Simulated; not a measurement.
Input:

Input:
```yaml
crystal:
  periodic: [false, false, false]
  atoms:
    - {symbol: O, position_ang: [0.44187469, 1.33485861, 0.12974526]}
    - {symbol: C, position_ang: [-0.05433681, 0.28429606, 0.03240259]}
    - {symbol: N, position_ang: [1.01706973, -0.94595571, -0.13354246]}
    - {symbol: C, position_ang: [-1.45221658, -0.19963021, 0.02418072]}
    - {symbol: H, position_ang: [0.82672373, -1.72574334, 0.50046318]}
    - {symbol: H, position_ang: [-2.11892134, 0.65910120, 0.05169695]}
    - {symbol: H, position_ang: [-1.64770358, -0.79921607, -0.86796571]}
    - {symbol: H, position_ang: [-1.63131075, -0.83031322, 0.89974415]}
    - {symbol: H, position_ang: [1.94584384, -0.56465997, 0.06579244]}
    - {symbol: H, position_ang: [1.01020268, -1.30434259, -1.09239559]}
basis:
  gaussian:
    orbitals: def2-TZVPD
hamiltonian:
  xc: {name: r2SCANh}
total_charge: 1
output: {forces: true}
```

Question: What final total energy does it print?

Answer: -209.49334 Eh (r2SCANh/def2-TZVPD). The basis has 205 functions.
